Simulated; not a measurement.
Trial structure: C3H4, drawn as C#CC.

```xyz
7

C      0.4973     0.0260     0.0333
C      1.6985     0.0889     0.1136
C     -0.9606    -0.0503    -0.0642
H      2.7530     0.1442     0.1841
H     -1.3746     0.9666    -0.2235
H     -1.3726    -0.4742     0.8746
H     -1.2409    -0.7013    -0.9178
```
Charge 0, spin multiplicity 1.

Problem. Describe the outcome of relaxing it with PBE-D3(BJ)/def2-TZVP, restricted.

Solution. After 5 energy evaluations the energy has fallen by 0.40 kcal/mol and the intended bonds are there. The end point (C3v): minimum.

Final geometry:
```xyz
7

C      0.4991     0.0261     0.0334
C      1.7059     0.0893     0.1141
C     -0.9487    -0.0497    -0.0634
H      2.7722     0.1452     0.1854
H     -1.3873     0.9470    -0.2219
H     -1.3853    -0.4675     0.8562
H     -1.2559    -0.6905    -0.9036
```

Another start of this set ends 3.19 kcal/mol lower at this level (C=C=C; D2d). Bonds are judged by distance (1.2 times the sum of covalent radii, 1.32 for bridging hydrogen, 1.5 where pieces are held stiffly; atoms across a flat four-ring of two O, N, S or halogen bridges, and doubly bridged s-block atoms, are not joined).
